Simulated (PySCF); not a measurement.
Vertical ionisation energy: calculation against experiment

Calculations with PySCF, energy level // structure level as listed. The prefix ma- adds diffuse s and p functions on all atoms but H.

| molecule | level | computed / eV | measured / eV | difference |
| --- | --- | --- | --- | --- |
| triethylphosphine, `CCP(CC)CC` (C6H15P) | ωB97X-D3(BJ)/ma-def2-TZVP // PBE0-D3(BJ)/def2-SVP | 8.32 | 8.36 | -0.04 |
| `Nc1ccncc1` (C5H6N2) | ωB97X-D3(BJ)/ma-def2-SVP // PBE0-D3(BJ)/ma-def2-SVP | 8.75 | 8.77 | -0.02 |
| 4-fluorobenzotrifluoride, `Fc1ccc(C(F)(F)F)cc1` (C7H4F4) | ωB97X-D3(BJ)/ma-def2-SVP // PBE0-D3(BJ)/def2-SVP | 9.97 | 9.98 | -0.01 |
| `Fc1c(F)c(F)c(F)c(F)c1F` (C6F6) | ωB97X-D3(BJ)/ma-def2-SVP // PBE0-D3(BJ)/ma-def2-SVP | 10.35 | 10.09 | 0.26 |
| ethane, `CC` (C2H6) | PBE0-D3(BJ)/ma-def2-TZVP // PBE0-D3(BJ)/def2-SVP | 12.13 | 12.00 | 0.13 |

Measured values: NIST Chemistry WebBook, evaluated or the median of agreeing entries (photoelectron band maxima).

What do calculation (ωB97X-D3(BJ)/ma-def2-TZVP // PBE0-D3(BJ)/ma-def2-SVP) and experiment give for 1,2-ethanedithiol, `SCCS` (C2H6S2)?

Computed 9.51 eV, measured 9.35 eV.

Cost: 6 timed runs behind this (inputs of 8 to 22 atoms) needed 1.8 to 64 min of wall time each (median 8 min), on one thread of various Arm Neoverse and Intel Xeon processors. The hosts were shared, so the times are rough.
